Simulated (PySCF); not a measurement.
**C6H10 (Bicyclo[3.1.0]hexane): levels of theory compared**

We compute a comparison of 6 runs (B3LYP/6-31G*, BLYP/6-31G*, M06-L/6-31G*, PBE0/6-31G*, SVWN5/6-31G*, TPSS/6-31G*) of C6H10 (Bicyclo[3.1.0]hexane). The job is set up through a Python script.

The calculation is run with PySCF 2.14.0.

**1. The system as given**

C6H10 has 16 atoms, charge 0, and is taken as a singlet. SMILES: `C1CC2CC2C1`. The coordinates come from a GFN2-xTB relaxation. 

Some bond lengths: C1–C2 1.535 Å, C2–C3 1.513 Å, C3–C4 1.500 Å, C3–C5 1.499 Å, C4–C5 1.500 Å, C1–C6 1.536 Å, C5–C6 1.513 Å, C1–H7 1.089 Å, C1–H8 1.090 Å, C2–H9 1.091 Å, C2–H10 1.092 Å, C3–H11 1.081 Å, C4–H12 1.078 Å, C4–H13 1.080 Å, C5–H14 1.081 Å, C6–H15 1.092 Å. Some angles: C1–C2–C3 104.8°, C2–C1–C6 105.7°, C2–C3–C4 116.9°, C2–C3–C5 108.3°, C4–C3–C5 60.0°, C3–C4–C5 60.0°, C3–C5–C4 60.0°, C3–C5–C6 108.3°, C4–C5–C6 116.9°, C1–C6–C5 104.8°.

**2. A single-point energy at B3LYP/6-31G(d) (spherical functions) (run 1)**

The input, job.py:

```python
# Bicyclo[3.1.0]hexane
from pyscf import gto, dft

mol = gto.M(
    atom='''
C   -0.893750   0.950390   0.450550
C    0.381990   0.549510   1.204790
C    1.027350  -0.509790   0.337910
C    0.140960  -1.612300  -0.160790
C    0.426010  -0.425720  -1.032930
C   -0.600140   0.686470  -1.033460
H   -1.160450   1.990850   0.631160
H   -1.730740   0.335070   0.780070
H    0.160650   0.189150   2.210540
H    1.059020   1.401900   1.292350
H    2.077830  -0.710570   0.492750
H   -0.843220  -1.728490   0.263750
H    0.609960  -2.549130  -0.423570
H    1.016150  -0.561670  -1.927930
H   -0.167300   1.573040  -1.501810
H   -1.504340   0.421270  -1.583370
''',
    max_memory=1860,
    verbose=3,
    charge=0,
    basis='6-31g*',
)

mf = dft.RKS(mol)
mf.xc = 'b3lyp'
mf.grids.level = 5
mf.conv_tol = 1e-10
mf.kernel()
if not mf.converged:
    mf = mf.newton().run(mf.mo_coeff, mf.mo_occ)

e_final = mf.e_tot
print('Final energy', e_final)
```

On the command line:

```console
OMP_NUM_THREADS=1 python job.py
```

The log of the run:

```text
converged SCF energy = -234.625537031833
Final energy -234.62553703183346
```

Run time: 38 s. Hardware: 1 thread of Arm Neoverse V2, shared host; peak memory 0.55 GiB.

**3. The energy at BLYP/6-31G(d) (spherical functions) (run 2)**

The input, calc.py:

```python
# Bicyclo[3.1.0]hexane
from pyscf import gto, dft

mol = gto.M(
    atom='''
C       -0.893750       0.950390       0.450550
C        0.381990       0.549510       1.204790
C        1.027350      -0.509790       0.337910
C        0.140960      -1.612300      -0.160790
C        0.426010      -0.425720      -1.032930
C       -0.600140       0.686470      -1.033460
H       -1.160450       1.990850       0.631160
H       -1.730740       0.335070       0.780070
H        0.160650       0.189150       2.210540
H        1.059020       1.401900       1.292350
H        2.077830      -0.710570       0.492750
H       -0.843220      -1.728490       0.263750
H        0.609960      -2.549130      -0.423570
H        1.016150      -0.561670      -1.927930
H       -0.167300       1.573040      -1.501810
H       -1.504340       0.421270      -1.583370
''',
    max_memory=1860,
    basis='6-31g*',
    verbose=4,
)

calc0 = dft.RKS(mol)
calc0.xc = 'blyp'
calc0.grids.level = 5
calc0.conv_tol = 1e-10
calc0.kernel()
if not calc0.converged:
    calc0 = calc0.newton().run(calc0.mo_coeff, calc0.mo_occ)

e_tot = calc0.e_tot
print('E = %.10f Eh' % e_tot)
```

On the command line:

```console
OMP_NUM_THREADS=1 python calc.py
```

The log of the run:

```text
PySCF version 2.14.0

[... 88 lines left out ...]
converged SCF energy = -234.468743369103
E = -234.4687433691 Eh
```

Run time: 39 s. Hardware: 1 thread of Arm Neoverse V2, shared host; peak memory 0.55 GiB.

Run 3 isn't shown in full; the table further down has it.

**4. A single-point energy at PBE0/6-31G(d) (spherical functions) (run 4)**

The input, input.py:

```python
from pyscf import gto, dft

molecule = gto.M(
    atom='''
C       -0.893750       0.950390       0.450550
C        0.381990       0.549510       1.204790
C        1.027350      -0.509790       0.337910
C        0.140960      -1.612300      -0.160790
C        0.426010      -0.425720      -1.032930
C       -0.600140       0.686470      -1.033460
H       -1.160450       1.990850       0.631160
H       -1.730740       0.335070       0.780070
H        0.160650       0.189150       2.210540
H        1.059020       1.401900       1.292350
H        2.077830      -0.710570       0.492750
H       -0.843220      -1.728490       0.263750
H        0.609960      -2.549130      -0.423570
H        1.016150      -0.561670      -1.927930
H       -0.167300       1.573040      -1.501810
H       -1.504340       0.421270      -1.583370
''',
    verbose=3,
    basis='6-31g*',
    max_memory=1860,
)

myscf = dft.RKS(molecule, xc='pbe0')
myscf.grids.level = 5
myscf.conv_tol = 1e-10
myscf.kernel()
if not myscf.converged:
    myscf = myscf.newton().run(myscf.mo_coeff, myscf.mo_occ)

energy = myscf.e_tot
print(f'total energy: {energy:.8f} hartree')
```

On the command line:

```console
OMP_NUM_THREADS=1 python input.py
```

The log of the run:

```text
converged SCF energy = -234.345707830535
total energy: -234.34570783 hartree
```

It took 37 s on 1 thread of Arm Neoverse V2, shared host; peak memory 0.55 GiB.

Run 5 isn't shown in full; the table further down has it.

**5. The energy at TPSS/6-31G(d) (spherical functions) (run 6)**

The input, job.py:

```python
# Bicyclo[3.1.0]hexane
from pyscf import gto, dft

molecule = gto.Mole()
molecule.atom = [
    ('C', (-0.893750, 0.950390, 0.450550)),
    ('C', (0.381990, 0.549510, 1.204790)),
    ('C', (1.027350, -0.509790, 0.337910)),
    ('C', (0.140960, -1.612300, -0.160790)),
    ('C', (0.426010, -0.425720, -1.032930)),
    ('C', (-0.600140, 0.686470, -1.033460)),
    ('H', (-1.160450, 1.990850, 0.631160)),
    ('H', (-1.730740, 0.335070, 0.780070)),
    ('H', (0.160650, 0.189150, 2.210540)),
    ('H', (1.059020, 1.401900, 1.292350)),
    ('H', (2.077830, -0.710570, 0.492750)),
    ('H', (-0.843220, -1.728490, 0.263750)),
    ('H', (0.609960, -2.549130, -0.423570)),
    ('H', (1.016150, -0.561670, -1.927930)),
    ('H', (-0.167300, 1.573040, -1.501810)),
    ('H', (-1.504340, 0.421270, -1.583370)),
]
molecule.spin = 0
molecule.basis = '6-31g*'
molecule.max_memory = 1860
molecule.verbose = 3
molecule.build()

ks = dft.RKS(molecule)
ks.xc = 'tpss'
ks.conv_tol = 1e-10
ks.grids.level = 5
ks.kernel()
if not ks.converged:
    ks = ks.newton().run(ks.mo_coeff, ks.mo_occ)

e_tot = ks.e_tot
print('E(%s) = %.9f' % ('TPSS', e_tot))
```

On the command line:

```console
OMP_NUM_THREADS=1 python job.py
```

The log of the run:

```text
converged SCF energy = -234.671287773661
E(TPSS) = -234.671287774
```

It took 81 s on 1 thread of Arm Neoverse V2, shared host; peak memory 0.61 GiB.

**6. All runs side by side**

| run | level | energy (Eh) | dipole moment (D) | HOMO energy (eV) | LUMO energy (eV) | wall time |
| --- | --- | --- | --- | --- | --- | --- |
| 1 | B3LYP/6-31G* (spherical functions) | -234.625537 | 0.17 | -7.14 | 2.53 | 38 s |
| 2 | BLYP/6-31G* (spherical functions) | -234.468743 | 0.17 | -5.90 | 1.92 | 39 s |
| 3 | M06-L/6-31G* (spherical functions) | -234.592213 | 0.19 | -6.35 | 2.37 | 86 s |
| 4 | PBE0/6-31G* (spherical functions) | -234.345708 | 0.17 | -7.40 | 2.84 | 37 s |
| 5 | SVWN5/6-31G* (spherical functions) | -232.410846 | 0.19 | -6.12 | 1.71 | 26 s |
| 6 | TPSS/6-31G* (spherical functions) | -234.671288 | 0.17 | -6.14 | 2.15 | 81 s |

**7. What came out**

| quantity | value |
| --- | --- |
| run 6: total energy | -234.67129 Eh |
| run 6: dipole moment | 0.17 D |
| run 6: HOMO energy | -6.14 eV |
| run 6: LUMO energy | 2.15 eV |
| run 6: HOMO–LUMO gap | 8.29 eV |

**Reading.** The dipole moment (its size) runs from 0.17 D (BLYP/6-31G*) to 0.19 D (M06-L/6-31G*). The HOMO–LUMO gap runs from 7.82 eV (BLYP/6-31G*) to 10.24 eV (PBE0/6-31G*). Totals of different functionals can't be ranked against each other. All runs together took 5.1 min, the longest 86 s.
